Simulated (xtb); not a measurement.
xtb input:

```bash
xtb mol.xyz --gfn 2 --sp --chrg 1 --uhf 0
```
mol.xyz:
```
4

O      0.36963845     0.69252623    -1.55316292
C      0.12783134     0.25596502    -0.54776687
S     -0.19364496    -0.48553451     0.89295304
H     -0.62577635     0.69255211     1.42465592
```

Task: What final total energy does it print?

Result: -9.42629 Eh (GFN2-xTB).
